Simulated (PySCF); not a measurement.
Numbering as in the mapped SMILES `[C-:1]#[N+:2][CH2:3][C:4]#[CH:5]`. Hydrogens are named by the atom that carries them.

Geometry: PBE0-D3(BJ)/def2-TZVP; GIAO shifts from PySCF 2.14, gas phase, non-relativistic, averaged over equivalent atoms.

At KT3/pcSseg-2 (222 basis functions, 22 s wall time on 1 thread of an Arm Neoverse V1, shared host):
```csv
atoms,δ (ppm)
C1,163.6
C4,72.2
C5,69.9
C3,33.6
N2,168.9
H(C3),4.46
H(C5),2.08
```

Shifts are taken against calculated references (same method and geometry level): TMS for ¹³C (σref 183.24), ¹H (σref 31.63); ¹⁵N (σref 261.05) vs NH3.

Problem. Predict the values at wB97X-D/pcSseg-2 on the same geometry.

Solution. 
| atoms | δ at wB97X-D/pcSseg-2 | change |
| --- | --- | --- |
| C1 | 185.0 | +21.4 |
| C4 | 82.0 | +9.8 |
| C5 | 82.3 | +12.4 |
| C3 | 32.4 | -1.2 |
| N2 | 184.1 | +15.2 |
| H(C3) | 4.04 | -0.42 |
| H(C5) | 2.10 | +0.02 |

Shifts are taken against calculated references (same method and geometry level): ¹³C (σ = 186.29 ppm) and ¹H (σ = 31.63 ppm) against TMS; ¹⁵N (σ = 262.16 ppm) vs NH3.

The largest change is at C1 (isocyanide carbon). Cost: 222 basis functions, 18 s wall time on 1 thread of an Arm Neoverse V1, shared host. The order of the carbon signals changes between the two levels.

Experimental scales use liquid or dissolved standards, which lie at an offset from isolated NH3 (liquid NH3: subtract about 20 ppm). Unscaled 15N shifts of sp2 nitrogen come out 20 to 40 ppm too high even then.
